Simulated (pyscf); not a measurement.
HO–GeH₃ + hydrogen (H₂) + hydrogen fluoride (HF) -> germane (GeH₄) + water (H₂O) + hydrogen fluoride (HF), a multi-bond step (singlet surface; Ge–O, H–H, F–H broken, Ge–H, H–O, F–H formed). Optimised with ωB97X-D3(BJ)/def2-SVP in PySCF. Energies in kJ/mol from the separated reactants.

Small-basis levels: PySCF, no dispersion term, spherical d functions. AM1 to PM7: differences of heats of formation from MOPAC, which are fitted to 298 K values and so differ in kind from electronic energies by zero-point and thermal terms. GFN2-xTB: tblite. Cost: rough CPU time at the saddle relative to B3LYP/6-31G*+LANL2DZ, from one job on a shared machine.

| level | barrier | reaction energy | cost |
|---|---|---|---|
| HF/6-31G*+LANL2DZ | 211.1 | -0.5 | 0.09 |
| SVWN5/6-31G*+LANL2DZ | -24.2 | +8.9 | 0.8 |
| B3LYP/STO-3G | 28.7 | +22.3 | 0.9 |
| B3LYP/3-21G | 15.8 | +88.0 | 1 |
| B3LYP/6-31G*+LANL2DZ | 101.3 | +14.3 | 1 |
| M06-2X/6-31G*+LANL2DZ | 105.9 | +23.0 | 2 |
| PBE/def2-SVP | 49.6 | +2.1 | 3 |
| B3LYP/def2-SVP | 90.8 | +1.4 | 2 |
| GFN2-xTB | 127.8 | +23.9 | – |
| AM1 | 356.3 | +55.6 | – |
| PM3 | 371.9 | +102.9 | – |
| PM6 | 281.0 | +77.4 | – |
| ωB97M-D3(BJ)/def2-TZVP | 128.6 | -1.5 | – |

Against the last row the barrier runs from -152.8 (SVWN5/6-31G*+LANL2DZ) to +243.4 kJ/mol (PM3). This geometry lies under both sides at SVWN5/6-31G*+LANL2DZ and under the products at B3LYP/3-21G, so the entry may be no barrier of that level: it is a single point on another level's saddle. ωB97M-D3(BJ)/def2-TZVP has limits of its own. On the reactant side the descent ends in a bound adduct (not fully relaxed), 48.4 kJ/mol under the separated species and 178.8 kJ/mol under the saddle at ωB97X-D3(BJ)/def2-TZVP. On the product side the descent ends in a complex, 31.1 kJ/mol under the separated species and 157.4 kJ/mol under the saddle at ωB97X-D3(BJ)/def2-TZVP. This is the saddle that the search found; another between the same sides may lie lower. In the def2 sets elements up to Kr have no core potential.
